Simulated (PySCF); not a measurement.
Simulated outer-valence photoelectron spectrum of borole, `B1C=CC=C1`. Theory: EOM-IP-CCSD/aug-cc-pVDZ in PySCF, restricted Hartree–Fock reference, frozen core, non-relativistic, gas phase, PBE0-D3(BJ)/def2-SVP geometry.

Each root has a Gaussian of 0.3 eV full width with its one-hole share as area; cross sections and vibrations are left out, and the highest printed point is 100.

| ionisation energy (eV) | intensity |
| --- | --- |
| 8.6 | 9 |
| 8.8 | 70 |
| 9.0 | 49 |
| 9.2 | 3 |
| 9.4 | 0 |
| 9.6 | 0 |
| 9.8 | 0 |
| 10.0 | 0 |
| 10.2 | 0 |
| 10.4 | 0 |
| 10.6 | 0 |
| 10.8 | 0 |
| 11.0 | 1 |
| 11.2 | 34 |
| 11.4 | 100 |
| 11.6 | 96 |
| 11.8 | 26 |
| 12.0 | 22 |
| 12.2 | 80 |
| 12.4 | 28 |
| 12.6 | 41 |
| 12.8 | 75 |
| 13.0 | 12 |
| 13.2 | 0 |
| 13.4 | 0 |
| 13.6 | 1 |
| 13.8 | 30 |
| 14.0 | 79 |
| 14.2 | 18 |
| 14.4 | 0 |
| 14.6 | 0 |
| 14.8 | 0 |
| 15.0 | 0 |
| 15.2 | 0 |
| 15.4 | 0 |
| 15.6 | 12 |
| 15.8 | 74 |
| 16.0 | 37 |
| 16.2 | 2 |
| 16.4 | 0 |
| 16.6 | 2 |
| 16.8 | 38 |
| 17.0 | 71 |
| 17.2 | 11 |
| 17.4 | 0 |

Question: Where are the maxima, and how many lines lie under the curve?

Answer: 7 maxima, at 8.9, 11.5, 12.2, 12.8, 14.0, 15.8 and 17.0 eV, from 8 lines. At this width some lines have no maximum of their own.

Question: List the lines with their holes.

Answer: 
```json
{"E (eV)": "8.87", "leading hole (HF orbital)": "HOMO", "area": "0.96", "Koopmans (eV)": "8.60"}
{"E (eV)": "11.37", "leading hole (HF orbital)": "HOMO-2", "area": "0.95", "Koopmans (eV)": "12.56"}
{"E (eV)": "11.61", "leading hole (HF orbital)": "HOMO-3", "area": "0.95", "Koopmans (eV)": "12.70"}
{"E (eV)": "12.21", "leading hole (HF orbital)": "HOMO-1", "area": "0.94", "Koopmans (eV)": "12.43"}
{"E (eV)": "12.75", "leading hole (HF orbital)": "HOMO-4", "area": "0.95", "Koopmans (eV)": "14.05"}
{"E (eV)": "13.98", "leading hole (HF orbital)": "HOMO-5", "area": "0.95", "Koopmans (eV)": "15.44"}
{"E (eV)": "15.84", "leading hole (HF orbital)": "HOMO-6", "area": "0.93", "Koopmans (eV)": "17.38"}
{"E (eV)": "16.95", "leading hole (HF orbital)": "HOMO-7", "area": "0.91", "Koopmans (eV)": "18.88"}
```

The widest gap, 2.50 eV, lies between 8.87 and 11.37 eV. Only orbitals with −ε under 21 eV, eight at most, were ionised, so the high end of the curve may lack lines.

Time and hardware: the PySCF run behind this (10 atoms in its input) needed 5.3 min on one thread (processor not recorded).
